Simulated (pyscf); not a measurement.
`[O]=[Nb]([F])([F])[F]` + `[FH]` -> `[OH][Nb]([F])([F])([F])[F]`, an addition across a multiple bond or ene-type step (singlet surface; F–H broken, H–O, F–Nb formed). PySCF, gas phase, ωB97X-D3(BJ)/def2-SVP geometries. Energies in eV from the separated reactants.

Small-basis levels: PySCF, no dispersion term, spherical d functions. AM1 to PM7: differences of heats of formation from MOPAC, which are fitted to 298 K values and so differ in kind from electronic energies by zero-point and thermal terms. Cost: rough CPU time at the saddle relative to B3LYP/6-31G*+LANL2DZ, from one job on a shared machine.

```json
[
 {"level": "HF/6-31G*+LANL2DZ", "barrier": "0.40", "reaction energy": "-1.06", "cost": "0.1"},
 {"level": "MP2/6-31G*+LANL2DZ", "barrier": "0.27", "reaction energy": "-0.62", "cost": "0.2"},
 {"level": "SVWN5/6-31G*+LANL2DZ", "barrier": "-0.97", "reaction energy": "-1.76", "cost": "1"},
 {"level": "PBE/6-31G*+LANL2DZ", "barrier": "-0.39", "reaction energy": "-1.23", "cost": "2"},
 {"level": "B3LYP/LANL2DZ", "barrier": "0.28", "reaction energy": "-1.30", "cost": "0.8"},
 {"level": "B3LYP/6-31G*+LANL2DZ", "barrier": "-0.18", "reaction energy": "-1.18", "cost": "1"},
 {"level": "M06-2X/6-31G*+LANL2DZ", "barrier": "-0.15", "reaction energy": "-1.07", "cost": "3"},
 {"level": "B3LYP/6-311+G**+LANL2DZ", "barrier": "0.46", "reaction energy": "-0.67", "cost": "1"},
 {"level": "PBE/def2-SVP", "barrier": "-0.45", "reaction energy": "-1.39", "cost": "2"},
 {"level": "B3LYP/def2-SVP", "barrier": "-0.23", "reaction energy": "-1.34", "cost": "1"},
  {"level": "PM6", "barrier": "0.68", "reaction energy": "-1.00", "cost": "–"},
  {"level": "PM7", "barrier": "2.84", "reaction energy": "-0.89", "cost": "–"},
 {"level": "ωB97M-D3(BJ)/def2-TZVP", "barrier": "0.16", "reaction energy": "-0.94", "cost": "–"}
]
```

Against the last row the barrier runs from -1.13 (SVWN5/6-31G*+LANL2DZ) to +2.68 eV (PM7). At SVWN5/6-31G*+LANL2DZ, PBE/6-31G*+LANL2DZ, B3LYP/6-31G*+LANL2DZ, M06-2X/6-31G*+LANL2DZ, PBE/def2-SVP, B3LYP/def2-SVP this geometry lies under one side, so the entry may be no barrier of that level: it is a single point on another level's saddle. ωB97M-D3(BJ)/def2-TZVP has limits of its own. On the reactant side the descent ends in an adduct with a F–Nb contact, 0.37 eV under the separated species and 0.49 eV under the saddle at ωB97X-D3(BJ)/def2-TZVP. What is counted as formed (F–Nb) is already present as a longer contact in the reactant adduct; forming that adduct is a step of its own. At the saddle there is also a short H–Nb contact that neither side keeps. One saddle was located; it need not be the lowest between these sides. In the def2 sets elements past Kr carry core potentials, without spin-orbit coupling.
